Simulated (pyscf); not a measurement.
Structures and frequencies: ωB97X-D3(BJ)/def2-SVP in PySCF.

Estimate by transition-state theory the rate constant of `[NH][SiH2][F]` [doublet] + `[NH3]` -> `[NH2][SiH2][F]` + `[NH2]` [doublet] (doublet surface; H–N broken, H–N formed) at 900 K, with ωB97M-D3(BJ)/def2-TZVP energies (ideal gas, 1 atm, RRHO with modes under 100 cm⁻¹ raised to 100, one conformer, R ln 2 for chiral ones without a mode under 150 cm⁻¹; no tunnelling).

The electronic barrier is 8.8 kcal/mol and the thermal terms add +29.2, so ΔG‡ = 38.0 kcal/mol. With k_BT/h = 1.88e+13 s⁻¹ and RT = 1.788 kcal/mol, and a volume of 1.23e-19 cm³ per molecule at 1 atm, k = 1.4e-15 cm³ molecule⁻¹ s⁻¹. Wigner's tunnelling factor for 1759i cm⁻¹ would be 1.33. A shift of 1 kcal/mol in the barrier changes k by a factor 1.7. On the product side the descent ends in a complex, 5.1 kcal/mol under the separated species and 18.6 kcal/mol under the saddle at ωB97X-D3(BJ)/def2-TZVP. •HN–SiH₂–F lies 17.7 kcal/mol over its isomer H₂N–SiH•–F (electronic energy, ωB97M-D3(BJ)/def2-TZVP). One saddle was located; it need not be the lowest between these sides. The angle at the transferred H is 150°.
